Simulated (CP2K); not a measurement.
# RM1 run of C3H4F (SMILES C=[C]CF)

What is the vertical doublet–quartet gap of C3H4F at RM1? 

Program for the calculation: CP2K 2026.2.

## 1. The molecule

C3H4F has 8 atoms, charge 0, and is taken as a doublet. SMILES: `C=[C]CF`. The coordinates come from a GFN2-xTB relaxation.

Bond lengths: C1–C2 1.290 Å, C2–C3 1.449 Å, C3–F4 1.402 Å, C1–H5 1.080 Å, C1–H6 1.092 Å, C3–H7 1.096 Å, C3–H8 1.097 Å. Angles: C1–C2–C3 144.1°, C2–C3–F4 112.5°, C2–C1–H5 122.3°, C2–C1–H6 123.5°, C2–C3–H7 111.3°, C2–C3–H8 111.3°, F4–C3–H7 105.8°, F4–C3–H8 105.8°, H5–C1–H6 114.2°, H7–C3–H8 109.9°.

## 2. The energy at RM1

calc.inp reads:

```
&GLOBAL
   PROJECT_NAME calc
   RUN_TYPE ENERGY
   PRINT_LEVEL MEDIUM
&END GLOBAL

&FORCE_EVAL
   METHOD QS
   &DFT
      MULTIPLICITY 2
      UKS T
      &QS
         METHOD RM1
         EPS_DEFAULT 1.0E-10
         &SE
            &COULOMB
               CUTOFF [angstrom] 50
               RC_RANGE [angstrom] 0
            &END COULOMB
            &EXCHANGE
               CUTOFF [angstrom] 50
               RC_RANGE [angstrom] 0
            &END EXCHANGE
         &END SE
      &END QS
      ! no periodic images
      &POISSON
         PERIODIC NONE
         POISSON_SOLVER ANALYTIC
      &END POISSON
      &SCF
         SCF_GUESS ATOMIC
         EPS_SCF 1.0E-07
         MAX_SCF 30
         &OT
            MINIMIZER DIIS
            PRECONDITIONER FULL_ALL
         &END OT
         &OUTER_SCF
            EPS_SCF 1.0E-07
            MAX_SCF 10
         &END OUTER_SCF
      &END SCF
      ! extra output
      &PRINT
         &MOMENTS
            PERIODIC F
            REFERENCE COM
            MAX_MOMENT 1
         &END MOMENTS
         &MO_CUBES
            NLUMO 1
            NHOMO -1
            WRITE_CUBE F
         &END MO_CUBES
         &HIRSHFELD OFF
         &END HIRSHFELD
      &END PRINT
   &END DFT
   ! atoms, cell and kinds
   &SUBSYS
      ! box in angstrom
      &CELL
         ABC 13.1 13.6 12.3
         PERIODIC NONE
      &END CELL
      &COORD
         UNIT bohr
         C     -1.6373343     2.1947090     0.4235821
         C     -0.0521942     0.7522811    -0.7371822
         C      1.3416300    -1.5986138    -0.5721524
         F      0.8729968    -2.9008619     1.6862782
         H     -2.2915197     3.9577101    -0.3700651
         H     -2.4248777     1.7585791     2.2798034
         H      3.3860680    -1.2652661    -0.6160318
         H      0.8052123    -2.8985186    -2.0942134
      &END COORD
      &TOPOLOGY
         &CENTER_COORDINATES
         &END CENTER_COORDINATES
      &END TOPOLOGY
   &END SUBSYS
&END FORCE_EVAL
```

Run with:

```console
$ OMP_NUM_THREADS=1 cp2k.psmp -i calc.inp > calc.out 2>&1
```

The log of the run:

```text
CP2K| version string:                                       CP2K version 2026.2
[...]
 GLOBAL| Method name                                                        CP2K
[...]
 GLOBAL| Run type                                                         ENERGY
[...]
                             - Atoms:                                          8
[...]
                             - Spherical basis functions:                     20
[...]
 Number of electrons:                                                         12
[...]
     1 OT DIIS     0.15E+00    0.0     0.19666656       -29.0820137094 -2.91E+01
[...]
    15 OT DIIS     0.15E+00    0.0     0.00000005       -33.7198690221 -3.56E-12
  *** SCF run converged in    15 steps ***
  Core-core repulsion energy [eV]:                           1391.47567528603463
  Core Hamiltonian energy [eV]:                             -1493.17968829073743
  Two-electron integral energy [eV]:                        -1631.72057309657316
  Electronic energy [eV]:                                   -2309.03997483902367
  Total energy [eV]:                                         -917.56429955298927
  Atomic reference energy [eV]:                               918.12849043348569
  Heat of formation [kcal/mol]:                                13.01055181683340
[...]
 SE_DIPOLE| Moment [Debye]         -0.06334849      -0.65033823       0.82671694
 SE_DIPOLE| Derivative [a.u.]       0.00000000       0.00000000       0.00000000
 *** WARNING in qs_scf_post_se.F:140 :: Printing of MO cube files not ***
 *** implemented for Semi-Empirical method.                           ***
 ENERGY| Total FORCE_EVAL ( QS ) energy [hartree]            -33.719869022093555
[...]
```

Run time: 1.4 s. Hardware: 1 thread of Intel Xeon Platinum 8488C (Sapphire Rapids), shared host; peak memory 0.19 GiB.

## 3. The quartet, same level

job.inp reads:

```
&FORCE_EVAL
   METHOD QUICKSTEP
   &DFT
      MULTIPLICITY 4
      SPIN_POLARIZED T
      &QS
         METHOD RM1
         EPS_DEFAULT 1.0E-10
         &SE
            &COULOMB
               CUTOFF [angstrom] 50
               RC_RANGE [angstrom] 0
            &END COULOMB
            &EXCHANGE
               CUTOFF [angstrom] 50
               RC_RANGE [angstrom] 0
            &END EXCHANGE
         &END SE
      &END QS
      &POISSON
         PERIODIC NONE
         POISSON_SOLVER ANALYTIC
      &END POISSON
      &SCF
         SCF_GUESS ATOMIC
         EPS_SCF 1.0E-07
         MAX_SCF 100
         ADDED_MOS 4
         &DIAGONALIZATION
            ALGORITHM STANDARD
         &END DIAGONALIZATION
         &MIXING
            METHOD DIRECT_P_MIXING
            ALPHA 0.4
         &END MIXING
      &END SCF
      &PRINT
         &MOMENTS
            PERIODIC F
            REFERENCE COM
            MAX_MOMENT 1
         &END MOMENTS
         &MO ON
            ENERGIES T
            OCCUPATION_NUMBERS T
            NDIGITS 6
            &EACH
               QS_SCF 0
            &END EACH
            ADD_LAST NUMERIC
         &END MO
         &HIRSHFELD OFF
         &END HIRSHFELD
      &END PRINT
   &END DFT
   &SUBSYS
      &CELL
         ABC 13.1 13.6 12.3
         PERIODIC NONE
      &END CELL
      &COORD
         UNIT bohr
         C     -1.6373343     2.1947090     0.4235821
         C     -0.0521942     0.7522811    -0.7371822
         C      1.3416300    -1.5986138    -0.5721524
         F      0.8729968    -2.9008619     1.6862782
         H     -2.2915197     3.9577101    -0.3700651
         H     -2.4248777     1.7585791     2.2798034
         H      3.3860680    -1.2652661    -0.6160318
         H      0.8052123    -2.8985186    -2.0942134
      &END COORD
      &TOPOLOGY
         &CENTER_COORDINATES
         &END CENTER_COORDINATES
      &END TOPOLOGY
   &END SUBSYS
&END FORCE_EVAL
&GLOBAL
   PROJECT job
   RUN_TYPE ENERGY
   PRINT_LEVEL MEDIUM
&END GLOBAL
```

Run with:

```console
$ OMP_NUM_THREADS=1 cp2k.psmp -i job.inp > job.out 2>&1
```

The log of the run:

```text
CP2K| version string:                                       CP2K version 2026.2
[...]
 GLOBAL| Method name                                                        CP2K
[...]
 GLOBAL| Run type                                                         ENERGY
[...]
                             - Atoms:                                          8
[...]
                             - Spherical basis functions:                     20
[...]
 Number of electrons:                                                         13
[...]
     1 P_Mix/Diag. 0.40E+00    0.0     0.39017401       -28.0627668764 -2.81E+01
[...]
    19 DIIS/Diag.  0.48E-07    0.0     0.00000009       -33.6268398878 -2.84E-13
  *** SCF run converged in    19 steps ***
  Core-core repulsion energy [eV]:                           1391.47567528603463
  Core Hamiltonian energy [eV]:                             -1489.68530042674001
  Two-electron integral energy [eV]:                        -1633.64644585752558
  Electronic energy [eV]:                                   -2306.50852335550280
  Total energy [eV]:                                         -915.03284806946817
  Atomic reference energy [eV]:                               918.12849043348569
  Heat of formation [kcal/mol]:                                71.38721446187438
[...]
 SE_DIPOLE| Moment [Debye]         -0.04170745      -0.64086736       0.77725877
 SE_DIPOLE| Derivative [a.u.]       0.00000000       0.00000000       0.00000000
 ENERGY| Total FORCE_EVAL ( QS ) energy [hartree]            -33.626839887784712
[...]
```

It took 0.86 s on 1 thread of Intel Xeon Platinum 8488C (Sapphire Rapids), shared host; peak memory 0.19 GiB.

## 4. What came out

At RM1:

| quantity | value |
| --- | --- |
| doublet: total energy | -33.71987 Eh |
| doublet: dipole moment | 1.05 D |
| doublet: heat of formation | 13.0 kcal/mol |
| quartet: total energy | -33.62684 Eh |
| quartet: dipole moment | 1.01 D |
| quartet: HOMO energy (highest over α and β) | -7.95 eV |
| quartet: LUMO energy (lowest over α and β) | -1.30 eV |
| quartet: heat of formation | 71.4 kcal/mol |
| vertical energy of the quartet above the doublet | 2.531 eV |

**Reading.** At this shape the quartet lies 2.53 eV (58 kcal/mol) above the doublet.
